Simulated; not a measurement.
Breaking the C1–O2 bond in CH4O (SMILES CO) (multiplicity 1 held, fragments rigid). Energies count from the point at 1.421 Å.
Geometry at that point (charge 0, multiplicity 1):
| atom | x (Å) | y (Å) | z (Å) |
|---|---|---|---|
| C | -0.6298 | 0.1547 | 0.1504 |
| O | 0.6788 | -0.2477 | -0.2292 |
| H | -0.7986 | 0.0500 | 1.2280 |
| H | -1.3246 | -0.5022 | -0.3709 |
| H | -0.8462 | 1.1881 | -0.1429 |
| H | 1.3172 | 0.3169 | 0.2173 |

R- and RO- levels are restricted; in cc, def2 and unpolarised 6-31G sets they are followed outwards from rest. U- levels take the lowest unrestricted solution at each point, which mixes spins at long bonds. Active spaces are followed from a long bond inwards. Levels need not reach the same state.

Correlated levels freeze the cores.

The values were computed with an electronic-structure code (Gaussian basis) for Hartree–Fock, density functionals and correlated methods. Each number belongs to the level named beside it.

Energies in kcal/mol.

```csv
R (Å),R-HF/cc-pVTZ,R-r2SCAN/cc-pVTZ,U-MP2/cc-pVTZ,U-CCSD(T)/cc-pVTZ,"FIC-NEVPT4(SD) on CASSCF(4,3)/cc-pVTZ","FIC-MRCISD+Q on CASSCF(4,3)/cc-pVTZ"
1.137,54.1,56.0,57.7,58.4,58.8,58.1
1.279,8.2,10.1,10.3,10.6,10.9,10.5
1.421,0.0,0.0,0.0,0.0,0.0,0.0
1.563,9.2,6.3,6.7,6.4,6.2,6.4
1.705,25.9,19.5,20.7,19.8,19.5,19.9
1.918,54.9,42.9,61.4,44.2,42.6,43.2
2.131,82.8,65.1,90.5,67.3,63.3,63.8
2.486,121.5,94.6,104.6,93.0,86.1,86.3
2.841,150.6,114.8,108.2,100.5,96.2,96.2
3.268,175.9,129.9,109.4,102.5,100.3,100.2
3.836,198.7,140.6,109.9,103.1,101.6,101.5
4.546,216.2,146.3,110.0,103.3,101.9,101.8
```

Doubts at one or more of the structures used: a restricted determinant that unrestricted orbitals would lower (R-HF/cc-pVTZ, R-r2SCAN/cc-pVTZ); a spin-contaminated determinant (U-MP2/cc-pVTZ, U-CCSD(T)/cc-pVTZ); T1 above 0.05 (U-CCSD(T)/cc-pVTZ); the program's own flag: other amplitudes (U-CCSD(T)/cc-pVTZ); active orbitals that take no part (FIC-NEVPT4(SD) on CASSCF(4,3)/cc-pVTZ, FIC-MRCISD+Q on CASSCF(4,3)/cc-pVTZ).

The program is an electronic-structure code.
